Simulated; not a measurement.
# Smallest direct gap on the k points sampled of 1T (CdI2-type) PtS2 at several levels of theory

No measured value is used here.

```
level (code)                              value (eV)  cell (Å³/atom)
----------------------------------------  ----------  --------------
LDA+SOC                                0.80           18.26
BLYP                                   0.89           18.26
PBEsol+SOC                             0.84           18.26
revPBE                                    …           30.47
PBE-D4                                    …           17.38
r²SCAN+SOC                             1.43           20.44
r²SCAN-D4                                 …           18.93
B3LYP (VWN-RPA form)                   2.02           18.26
dielectric-dependent PBE hybrid        1.20           18.26
HSE06+SOC                              1.73           18.26
PBE0                                      …           23.11
Hartree–Fock                           7.77           18.26
```

Problem. Some entries are withheld; supply them.

Solution. 
- revPBE, value (eV): 1.85
- PBE-D4, value (eV): 0.69
- r²SCAN-D4, value (eV): 1.13
- PBE0, value (eV): 3.21

At these levels the smallest gap is indirect and lower: LDA+SOC 0.51, BLYP 0.60, PBEsol+SOC 0.56, revPBE 1.73, PBE-D4 0.02, r²SCAN+SOC 1.28, r²SCAN-D4 1.00, B3LYP (VWN-RPA form) 1.56, dielectric-dependent PBE hybrid 0.85, HSE06+SOC 1.23, PBE0 3.03, Hartree–Fock 6.80 eV. Computed values are for a static lattice. Spin–orbit coupling is included only where a level's name says +SOC; with heavier elements it mostly lowers gaps and can invert bands.  The dielectric-dependent PBE hybrid took an exact-exchange fraction of 0.058 (1/ε∞ as computed). revPBE, r²SCAN+SOC, PBE0: for a layered or molecular solid the relaxed cell lies over 5 % above the published volume, where the minimum can be shallow. revPBE, r²SCAN+SOC, PBE0: the cell comes from a level without a dispersion term, which matters for the spacing of layers, chains or molecules. The values at 18.26 Å³/atom all share one published cell, not relaxed at these levels; revPBE at the level's own equilibrium cell; PBE-D4 at the level's own relaxed cell; r²SCAN+SOC at the level's own equilibrium cell; r²SCAN-D4 at the level's own relaxed cell; PBE0 at the level's own equilibrium cell. Cutoffs and k meshes differ between the levels. The program's density-functional and Hartree–Fock values are scalar-relativistic unless marked +SOC, with PAW data made under PBE.
